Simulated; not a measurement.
Spin states of disilane, started from a rough parent molecule geometry. Each multiplicity (1, 3) was relaxed separately, from its own r2SCANh/def2-TZVP geometry; that of the singlet:

```xyz
8

Si    -1.1628     0.1139    -0.0167
Si     1.1628    -0.1140     0.0164
H     -1.7583    -0.8211    -1.0039
H     -1.5397     1.5003    -0.3900
H     -1.7291    -0.1868     1.3221
H      1.5399    -1.4994     0.3931
H      1.7576     0.8234     1.0017
H      1.7297     0.1837    -1.3228
```

Charge 0. Energies are electronic, without zero-point terms. Runs at multiplicity 5 are not shown (unconverged, doubtful or too high), so this orders the listed states alone. The multiplicity alone is fixed; the spatial state is the one that the search reached.

Results with frozen-core CCSD(T)/def2-TZVP (restricted for the singlet, unrestricted otherwise):

| state | ΔE (kcal/mol) | <S²> of the reference | point group | bonding | Hessian |
|---|---|---|---|---|---|
| singlet | 0.0 | 0.00 | D3d | same bonds | minimum |
| triplet | 76.1 | 2.01 | C2h | separated H3Si + H3Si (closest contact H···H 3.7 Å), [SiH3].[SiH3] | shallow minimum of a very loose contact (lowest mode 38 cm⁻¹) |

- singlet: Bond lengths (Å): Si1–Si2 2.349, Si1–H3 1.484, Si1–H4 1.484, Si1–H5 1.484, Si2–H6 1.484, Si2–H7 1.484, Si2–H8 1.484; angles (°): Si2–Si1–H3 110.2, Si2–Si1–H4 110.3, Si2–Si1–H5 110.3, H3–Si1–H4 108.7, H3–Si1–H5 108.7, H4–Si1–H5 108.7, Si1–Si2–H6 110.3, Si1–Si2–H7 110.2 (the first ones only).
- triplet: Bonds (Å): Si1–H3 1.482, Si1–H4 1.482, Si1–H5 1.482, Si2–H6 1.482, Si2–H7 1.482, Si2–H8 1.482; angles (°): H3–Si1–H4 111.4, H3–Si1–H5 111.3, H4–Si1–H5 111.3, H6–Si2–H7 111.4, H6–Si2–H8 111.3, H7–Si2–H8 111.3; closest contact between the pieces: H4···H7 3.72.

triplet: Which piece holds the spin is not read from the run.
triplet: Distances between the pieces and their soft modes are only loosely converged.
